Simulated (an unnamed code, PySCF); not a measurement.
Pair of molecules: CH4 (SMILES C) (first 5 atoms) with C2H4 (SMILES C=C); geometry from B3LYP-D3(BJ)/def2-TZVP.
(charge 0, multiplicity 1):
```tsv
atom	x (Å)	y (Å)	z (Å)
C	-0.0239	0.0088	-0.1042
H	-0.3670	1.0058	-0.3776
H	0.8961	0.0877	0.4735
H	-0.7879	-0.4864	0.4934
H	0.1627	-0.5701	-1.0077
C	0.2387	-0.6317	3.7222
C	-0.1983	0.6168	3.6519
H	0.4155	-1.1210	4.6725
H	0.4377	-1.2153	2.8318
H	-0.3744	1.1046	2.7012
H	-0.3974	1.2013	4.5420
```

Counterpoise-corrected where a basis set is named; no monomer relaxation.

Cores are frozen in the correlated methods. CBS(a, b) extrapolates the correlation energy as X⁻³ and adds the Hartree–Fock energy of set b.

Run with the unnamed code (Gaussian orbitals); PySCF for the dispersion terms. Values without a source in brackets are computed.

The comparison value is -3.7 kJ/mol (MP2/CBS(aug-cc-pVDZ, aug-cc-pVTZ) + ΔCCSD(T)/aug-cc-pVDZ). It is a level with limits of its own, not the exact answer.

**Question.** Order these levels by how close they come to the comparison value for the interaction energy, closest first: BLYP-D3(BJ)/def2-TZVPPD, PBE/def2-TZVPPD, BHLYP/def2-TZVPPD. Give each level's value less the comparison value.

**Answer.** BLYP-D3(BJ)/def2-TZVPPD (0.6 kJ/mol), PBE/def2-TZVPPD (2.8 kJ/mol), BHLYP/def2-TZVPPD (3.9 kJ/mol)

The unnamed code is a first-principles code.
